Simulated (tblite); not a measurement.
C₃H₄F₂S.
Z-matrix (Å and degrees, GFN2-xTB geometry), rows numbered from 1:
```
F 
C   1  1.3715
C   2  1.5087  1  109.68
S   3  1.8073  2  116.92  1   157.81
C   3  1.4830  2  119.81  1    82.15
F   5  1.3461  3  118.25  4   109.64
H   2  1.0948  1  107.30  3   120.98
H   2  1.0945  1  107.17  3  -120.68
H   3  1.0858  2  114.91  1   -63.44
H   5  1.0856  3  121.29  4  -107.99
```

Calculated harmonic vibrations of the isolated species, GFN2-xTB (tblite), most abundant isotopes, no scaling. Errors from tens to a few hundred cm⁻¹ against measured bands are possible. One conformer, not necessarily the lowest.

Harmonic wavenumbers (cm⁻¹): 62.8, 149.0, 278.0, 331.0, 370.6, 457.0, 688.0, 760.3, 881.2, 938.0, 981.4, 1030.7, 1082.4, 1094.0, 1166.4, 1187.1, 1239.2, 1305.9, 1347.9, 1438.9, 2954.8, 2958.2, 3015.1, 3030.3.

A = 4457, B = 1983, C = 1460 MHz; mass 110.000 u (most abundant isotopes); point group C1, symmetry number 1.

Question: Zero-point energy?

Answer: Half the sum of the wavenumbers: 14374 cm⁻¹ = 41.10 kcal/mol.

Question: Give the ideal-gas entropy at 350 K and 1 bar in the rigid-rotor, harmonic-oscillator model (classical rotation).

Answer: Translation 40.82, rotation 28.09, vibration 15.66: S = 84.6 cal/(mol K).

Question: And Cp and H(350 K) − H(0)?

Answer: Cp = 25.69 cal/(mol K), of which vibrations give 17.74 (their classical limit is 24 R = 47.7); H(350 K) − H(0) = 5.76 kcal/mol without the zero-point energy, 2.98 from vibrations.

Question: How do the functions run with temperature in this model?

Answer: 
| T (K) | S (cal/(mol K)) | Cp (cal/(mol K)) | H − H(0) (kcal/mol) | G − H(0) (kcal/mol) | ln q(vib) |
| --- | --- | --- | --- | --- | --- |
| 100 | 62.4 | 12.6 | 1.00 | -5.24 | 0.68 |
| 200 | 72.7 | 17.6 | 2.52 | -12.02 | 1.80 |
| 300 | 80.8 | 23.0 | 4.54 | -19.70 | 2.99 |
| 500 | 95.0 | 32.6 | 10.16 | -37.32 | 5.45 |
| 800 | 112.3 | 41.1 | 21.35 | -68.52 | 9.11 |
| 1000 | 121.9 | 44.5 | 29.92 | -91.96 | 11.40 |

q(vib) and H(0) count from the zero-point level.

Question: Which modes carry the vibrational entropy at 350 K?

Answer: 62.8 cm⁻¹: 4.68; 149.0 cm⁻¹: 2.99; 278.0 cm⁻¹: 1.83; 331.0 cm⁻¹: 1.52; 370.6 cm⁻¹: 1.33; 457.0 cm⁻¹: 1.00 cal/(mol K); the other 18 give 2.30 together.

Question: Blend soft modes into free rotors: weight 1/[1 + (100 cm⁻¹/ν̃)⁴] for the oscillator and the rest for a rotor with moment μB/(μ + B), μ = h/(8π²ν), B = 10⁻⁴⁴ kg m². What vibrational entropy results?

Answer: 14.56 cal/(mol K) in place of 15.66, which changes −T·S at 350 K by +0.38 kcal/mol.

Question: What must be added to the electronic energy to get the Gibbs energy at 350 K and 1 bar?

Answer: ZPE + [H(350 K) − H(0)] − T·S = 41.10 + 5.76 − 29.60 = 17.26 kcal/mol.

Hindered rotation and anharmonicity are outside this model. Other conformers, if any are populated, would add a mixing term that is left out. The structure is chiral; the term R ln 2 for an equal mix with its mirror image is left out.

The run took 0.13 s on an Intel Xeon 6975P-C with one thread, shared host with 192 logical CPUs at a one-minute load of 84. The figure is for the frequency step alone.
